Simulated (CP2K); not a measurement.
# CH4FN (SMILES NCF): GFN2-xTB

Aim: the energy change on altering one bond length of CH4FN at GFN2-xTB, from 2 runs. 

The calculation is run with CP2K 2026.2.

**1. The molecule**

CH4FN: 7 atoms, total charge 0, spin state singlet. SMILES: `NCF`. The coordinates come from a GFN2-xTB relaxation. This is one conformer, not always the lowest.

Bond lengths: N1–C2 1.407 Å, C2–F3 1.405 Å, N1–H4 1.013 Å, N1–H5 1.013 Å, C2–H6 1.095 Å, C2–H7 1.095 Å. Angles: N1–C2–F3 113.4°, N1–C2–H6 110.8°, N1–C2–H7 110.8°, F3–C2–H6 105.4°, F3–C2–H7 105.4°, C2–N1–H4 112.1°, C2–N1–H5 112.1°, H6–C2–H7 110.8°, H4–N1–H5 109.1°.

**2. Energy and forces at GFN2-xTB**

gas.inp

```
&GLOBAL
   PROJECT gas
   RUN_TYPE ENERGY_FORCE
   PRINT_LEVEL MEDIUM
&END GLOBAL
&FORCE_EVAL
   METHOD QUICKSTEP
   &DFT
      CHARGE 0
      MULTIPLICITY 1
      &QS
         METHOD XTB
         EPS_DEFAULT 1.0E-10
         &XTB
            GFN_TYPE TBLITE
            &TBLITE
               METHOD GFN2
            &END TBLITE
            CHECK_ATOMIC_CHARGES F
         &END XTB
      &END QS
      &POISSON
         PERIODIC NONE
         POISSON_SOLVER ANALYTIC
      &END POISSON
      &SCF
         SCF_GUESS ATOMIC
         EPS_SCF 1.0E-06
         MAX_SCF 150
         ADDED_MOS 4
         &DIAGONALIZATION
            ALGORITHM STANDARD
         &END DIAGONALIZATION
         &MIXING
            METHOD DIRECT_P_MIXING
            ALPHA 0.4
         &END MIXING
      &END SCF
      &PRINT
         &MOMENTS
            PERIODIC F
            REFERENCE COM
            MAX_MOMENT 1
         &END MOMENTS
         &MO ON
            ENERGIES T
            OCCUPATION_NUMBERS T
            NDIGITS 6
            &EACH
               QS_SCF 0
            &END EACH
            ADD_LAST NUMERIC
         &END MO
         &HIRSHFELD OFF
         &END HIRSHFELD
      &END PRINT
   &END DFT
   &SUBSYS
      &CELL
         ABC [angstrom] 14.8 13.9 14.6
         PERIODIC NONE
      &END CELL
      &COORD
         N      6.915415     6.986980     6.436110
         C      7.822415     6.997180     7.511630
         F      7.414235     7.817190     8.577060
         H      6.005875     6.633840     6.708720
         H      6.803425     7.904600     6.022940
         H      7.928765     5.995400     7.940130
         H      8.794125     7.391540     7.197240
      &END COORD
   &END SUBSYS
   &PRINT
      &FORCES ON
      &END FORCES
   &END PRINT
&END FORCE_EVAL
```

The run is started by

```sh
$ OMP_NUM_THREADS=1 cp2k.psmp -i gas.inp > gas.out 2>&1
```

Standard output:

```text
CP2K| version string:                                       CP2K version 2026.2
[...]
 GLOBAL| Method name                                                        CP2K
[...]
 GLOBAL| Run type                                                   ENERGY_FORCE
[...]
                             - Atoms:                                          7
[...]
                             - Spherical basis functions:                     16
[...]
 Number of electrons:                                                         20
[...]
  *** SCF run converged in    11 steps ***
[...]
  Fermi energy:                                                -0.01505236386009
[...]
 TB_DIPOLE| Moment [Debye]          0.05104692      -0.85762694      -1.55913024
 TB_DIPOLE| Derivative [a.u.]       0.00000000       0.00000000       0.00000000
[...]
 ENERGY| Total FORCE_EVAL ( QS ) energy [hartree]            -11.822215103470455
 FORCES| Atomic forces [hartree/bohr]
 FORCES|   Atom     x               y               z               |f|
 FORCES|      1 -2.89363281E-04 -3.08556062E-04 -1.73300479E-04   4.57133468E-04
 FORCES|      2  2.86729655E-04  2.40055035E-05  1.77946391E-04   3.38312101E-04
 FORCES|      3  5.89413429E-05  2.61767207E-05  8.20839665E-05   1.04389081E-04
 FORCES|      4  1.69772302E-04 -8.18269539E-06 -5.54270377E-05   1.78778488E-04
 FORCES|      5 -1.07125276E-05  2.27161001E-04 -2.64443245E-05   2.28945804E-04
 FORCES|      6 -1.12085932E-04  4.55444891E-05  9.81984301E-06   1.21383631E-04
 FORCES|      7 -1.03281560E-04 -6.14895732E-06 -1.46783600E-05   1.04500452E-04
 FORCES| Sum    -1.90955108E-17  1.03837769E-17  1.73624814E-17
 FORCES| Total atomic force                                       2.78193658E-17
[...]
```

Wall time 0.28 s (1 thread of Arm Neoverse V1, shared host).

**3. The distorted shape at the same level**

molecule.inp

```
&GLOBAL
    PROJECT molecule
    RUN_TYPE ENERGY_FORCE
    PRINT_LEVEL MEDIUM
&END

&FORCE_EVAL
    METHOD QS
    &DFT
        &QS
            METHOD XTB
            EPS_DEFAULT 1.0E-10
            &XTB
                GFN_TYPE TBLITE
                &TBLITE
                    METHOD GFN2
                &END
                CHECK_ATOMIC_CHARGES F
            &END
        &END
        &POISSON
            PERIODIC NONE
            POISSON_SOLVER ANALYTIC
        &END
        &SCF
            SCF_GUESS ATOMIC
            EPS_SCF 1.0E-06
            MAX_SCF 150
            ADDED_MOS 4
            &DIAGONALIZATION
                ALGORITHM STANDARD
            &END
            &MIXING
                METHOD DIRECT_P_MIXING
                ALPHA 0.4
            &END
        &END
        &PRINT
            &MOMENTS
                PERIODIC F
                REFERENCE COM
                MAX_MOMENT 1
            &END
            &MO ON
                ENERGIES T
                OCCUPATION_NUMBERS T
                NDIGITS 6
                &EACH
                    QS_SCF 0
                &END
                ADD_LAST NUMERIC
            &END
            &HIRSHFELD OFF
            &END
        &END
    &END
    &SUBSYS
        &CELL
            ABC 15.7 13.9 14.6
            PERIODIC NONE
        &END
        &COORD
            N      7.820178     6.986980     6.436110
            C      8.727178     6.997180     7.511630
            F      8.318998     7.817190     8.577060
            H      6.001112     6.280706     6.981326
            H      7.708187     7.904600     6.022940
            H      8.833527     5.995400     7.940130
            H      9.698888     7.391540     7.197240
        &END
    &END
    &PRINT
        &FORCES ON
        &END
    &END
&END
```

The run is started by

```sh
$ OMP_NUM_THREADS=1 cp2k.psmp molecule.inp > molecule.out
```

Standard output:

```text
CP2K| version string:                                       CP2K version 2026.2
[...]
 GLOBAL| Method name                                                        CP2K
[...]
 GLOBAL| Run type                                                   ENERGY_FORCE
[...]
                             - Atoms:                                          7
[...]
                             - Spherical basis functions:                     16
[...]
 Number of electrons:                                                         20
[...]
  *** SCF run converged in    15 steps ***
[...]
  Fermi energy:                                                -0.37726351493434
[...]
 TB_DIPOLE| Moment [Debye]          0.44906922      -0.77488360      -1.30315155
 TB_DIPOLE| Derivative [a.u.]       0.00000000       0.00000000       0.00000000
[...]
 ENERGY| Total FORCE_EVAL ( QS ) energy [hartree]            -11.680371196926211
 FORCES| Atomic forces [hartree/bohr]
 FORCES|   Atom     x               y               z               |f|
 FORCES|      1 -1.76838530E-02 -2.51378054E-02  1.22787577E-02   3.30967643E-02
 FORCES|      2 -2.70753975E-02 -2.87372027E-03 -1.14326064E-03   2.72514672E-02
 FORCES|      3  4.21046384E-03  1.24000399E-03 -3.92221493E-04   4.40675089E-03
 FORCES|      4  5.10028369E-02  2.39677724E-02 -1.28522690E-02   5.78007293E-02
 FORCES|      5 -1.25787643E-02  2.05401089E-03  5.54965362E-03   1.39011844E-02
 FORCES|      6  4.77796500E-04 -2.95567240E-04  2.19449725E-04   6.03164713E-04
 FORCES|      7  1.64691759E-03  1.04530562E-03 -3.66010992E-03   4.14745778E-03
 FORCES| Sum    -2.47198095E-17 -5.74627151E-17 -2.73218947E-17
 FORCES| Total atomic force                                       6.82606662E-17
[...]
```

Wall time 0.26 s (1 thread of Arm Neoverse V1, shared host).

**4. Results**

Level: GFN2-xTB.

| quantity | value |
| --- | --- |
| first shape: total energy | -11.82222 Eh |
| first shape: dipole moment (from atomic charges alone) | 1.78 D |
| first shape: HOMO energy | -11.13 eV |
| first shape: LUMO energy | 0.49 eV |
| first shape: HOMO–LUMO gap | 11.62 eV |
| first shape: largest force on an atom | 0.024 eV/Å |
| distorted shape: total energy | -11.68037 Eh |
| distorted shape: dipole moment (from atomic charges alone) | 1.58 D |
| distorted shape: HOMO energy | -11.03 eV |
| distorted shape: LUMO energy | -9.50 eV |
| distorted shape: HOMO–LUMO gap | 1.53 eV |
| distorted shape: largest force on an atom | 2.972 eV/Å |
| energy change with the N1–H4 bond stretched from 1.013 to 2.026 Å | 3.860 eV |

One bond (distorted shape) is far stretched, which a spin-restricted single reference describes badly. With the N1–H4 bond stretched from 1.013 to 2.026 Å the energy rises by 3.86 eV (372 kJ/mol). A restricted reference can't describe the breaking bond well at this length. The dipole (first shape) comes from point charges on the atoms alone, without atomic dipoles, so it is partial. The dipole (distorted shape) comes from point charges on the atoms alone, without atomic dipoles, so it is partial.
